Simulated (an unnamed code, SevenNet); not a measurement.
Elastic constant C12 (GPa) of 20 transition metals, computed with the machine-learned potential SevenNet-l3i5 (trained on PBE and PBE+U data) and with PBE in the unnamed code (plane waves, PAW). The set holds measured phases with no doubt noted on the run or the magnetic state but for the caveats below. 5 more of the class have both values but aren't in it, for one of these reasons: built or high-temperature cells, doubts on the run or the magnetic state, unlike cells, values of zero, layered or molecular crystals. Solids without a value at one level (not run, failed, or a magnetic order lost), or held back for tests, aren't counted.

All rows, in order of the shift (worked out from unrounded values):

| solid | SevenNet-l3i5 | PBE | shift (%) |
|---|---|---|---|
| double-hcp La | 23.0 | 15.3 | -33 |
| hcp Os | 328 | 220 | -33 |
| hcp Ru | 263 | 181 | -31 |
| hcp Ti | 111 | 82.7 | -25 |
| fcc Ir | 300 | 229 | -24 |
| fcc Rh | 229 | 179 | -22 |
| hcp Hf | 88.6 | 69.5 | -22 |
| hcp Tc | 265 | 219 | -17.4 |
| hcp Re | 313 | 266 | -14.9 |
| fcc Ni | 183 | 157 | -14.3 |
| fcc Cu | 141 | 123 | -13.2 |
| hcp Y | 27.7 | 25.0 | -9.6 |
| hcp Zr | 71.4 | 65.0 | -9.0 |
| fcc Ag | 84.2 | 81.0 | -3.8 |
| fcc Pt | 224 | 219 | -2.1 |
| fcc Au | 131 | 131 | -0.3 |
| fcc Pd | 147 | 152 | +3.4 |
| hcp Sc | 33.6 | 37.7 | +12.2 |
| bcc Fe | 85.9 | 147 | +71 |
| hcp Co | 64.4 | 169 | +163 |

The shift from SevenNet-l3i5 to PBE has a median of -13.8 %, and eight in ten lie between -31 % and +18.1 %; PBE is the larger in 4 of 20. Each level is at its own cell, so the shift holds the change of volume too.

The unnamed code's runs of these crystals have no spin polarisation, but for bcc Fe, hcp Co, fcc Ni.

Density-functional runs with spin start from parallel moments for bcc Fe, parallel moments for hcp Co, parallel moments for fcc Ni.

Spin–orbit coupling is left out, also for the solids with elements from indium on (fcc Pt, hcp Os, double-hcp La, fcc Ir, hcp Re, hcp Hf, fcc Au); its size isn't shown.

Each level is taken at its own relaxed cell. The unnamed code's density-functional and Hartree–Fock values are scalar-relativistic unless marked +SOC, with PAW data made under PBE.

The unnamed code is a quantum-chemistry and plane-wave program.
